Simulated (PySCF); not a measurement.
# Löwdin shares of the frontier orbitals

1,1-dichloropropane, C3H6Cl2.
Atom-mapped SMILES: `[CH3:1][CH2:2][CH:3]([Cl:4])[Cl:5]` (hydrogens: H6, H7, H8 on C1; H9, H10 on C2; H11 on C3)

Cartesian coordinates in Å at the PBE0-D3(BJ)/def2-TZVP level; atoms count from 1:
```
atom  x, y, z in Å
C1    -1.3049   -0.1700   -0.2714
C2    -0.0130   -0.3385    0.5076
C3     1.1761    0.2951   -0.1749
Cl4    0.9919    2.0595   -0.3071
Cl5    2.6772   -0.0964    0.6898
H6    -2.1179   -0.6970    0.2302
H7    -1.2157   -0.5793   -1.2813
H8    -1.5829    0.8812   -0.3567
H9    -0.1003    0.0854    1.5110
H10    0.2226   -1.4000    0.6274
H11    1.3057   -0.0682   -1.1924
```

Theory: TDDFT CAM-B3LYP/aug-cc-pVTZ, vertical, gas phase, core orbitals frozen in the response (PySCF 2.14.0, density-fitted response routines). Isolated species at its PBE0-D3(BJ)/def2-TZVP geometry (one conformer only).

Kohn–Sham orbitals with the atoms that hold most of them (Löwdin shares over 4%, at most four atoms; ? is withheld):

```tsv
orbital	ε (eV)	atoms
HOMO-3	-10.72	Cl5 37%, Cl4 35%, C3 17%, C2 4%
HOMO-2	-10.59	Cl4 41%, Cl5 38%, C3 14%
HOMO-1	-10.05	?
HOMO	?	Cl5 42%, Cl4 38%, C3 15%
LUMO	0.19	?
LUMO+1	0.56	H11 26%, H6 17%, C1 14%, H9 10%
LUMO+2	0.69	H10 25%, H8 16%, C1 14%, H7 9%
```

Question: Which atoms hold the LUMO, and with what shares?

Answer: H6 (bonded to C) 21%; H7 (bonded to C) 21%; H10 (bonded to C) 15%; H11 (bonded to C) 14%.

Question: Which atoms hold the HOMO-1, and with what shares?

Answer: Cl4 (bonded to C) 36%; Cl5 (bonded to C) 35%; C3 (bonded to C, 2 Cl and H) 18%; C2 (bonded to 2 C and 2 H) 4%. By element: chlorine 71%, carbon 22% or more.

Question: What is the HOMO energy, and the HOMO–LUMO gap?

Answer: ε(HOMO) = -10.02 eV; the gap is 10.21 eV (0.3751 hartree).

Question: How does S1 compare with the orbital gap of 10.21 eV?

Answer: S1 is at 7.03 eV (f = 0.0008), 3.17 eV below the gap, made of HOMO-1→LUMO+4 (23%), HOMO→LUMO+4 (18%), HOMO-1→LUMO+3 (15%). 

Next come S2 at 7.08 eV (f 0.014), HOMO→LUMO+4 (25%), HOMO-1→LUMO+4 (18%), HOMO→LUMO+3 (13%); S3 at 7.39 eV (f 0.0009), HOMO-2→LUMO+4 (28%), HOMO-2→LUMO+3 (21%), HOMO-1→LUMO+5 (9%); S4 at 7.58 eV (f 0.0085), HOMO-3→LUMO+4 (23%), HOMO-3→LUMO+3 (17%), HOMO→LUMO+5 (12%); S5 at 7.86 eV (f 0.034), HOMO-1→LUMO (30%), HOMO→LUMO (24%), HOMO-1→LUMO+3 (8%).

Löwdin shares depend on the basis, the more so with diffuse functions.

The TDDFT CAM-B3LYP/aug-cc-pVTZ run behind this (11 atoms in its input) took 40 s of wall time on one thread of AMD EPYC 9R45, with a peak memory of 1.8 GiB. The host was shared with other jobs.
